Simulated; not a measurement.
Species: C₂H₅O₂, charge 1, singlet. C2H5O2+ (SMILES C(O)(C)=[OH+]).
B3LYP-D3(BJ)/def2-TZVP minimum from the program:
```
C
O 1 1.2749
H 2 0.9794 1 113.93
O 1 1.2853 2 116.78 3 0.50
H 4 0.9742 1 114.63 2 179.86
C 1 1.4727 2 118.87 3 -178.47
H 6 1.0867 1 110.43 2 -15.17
H 6 1.0914 7 110.83 1 122.90
H 6 1.0966 7 108.90 8 118.64
```
Charge +1, spin multiplicity 1.

Total energies in cc-pVDZ, 24 correlated electrons, 4 frozen orbitals. Radicals and triplets start from unrestricted determinants; spin-orbit coupling is neglected. Cores are frozen in correlated methods. No relativity.

```tsv
method	program	energy (Eh)	minus CCSDT(Q) (mEh)
HF	unnamed code	-228.15486	682.73
MP2	unnamed code	-228.78569	51.89
CCSD	unnamed code	-228.81644	21.14
CCSD(T)	unnamed code	-228.83525	2.33
CCSDT(Q)	unnamed code	-228.83758	0.00
```

Rough core times of the program's runs on a shared machine: CCSD(T) under 20 s, CCSDT(Q) 50 min.
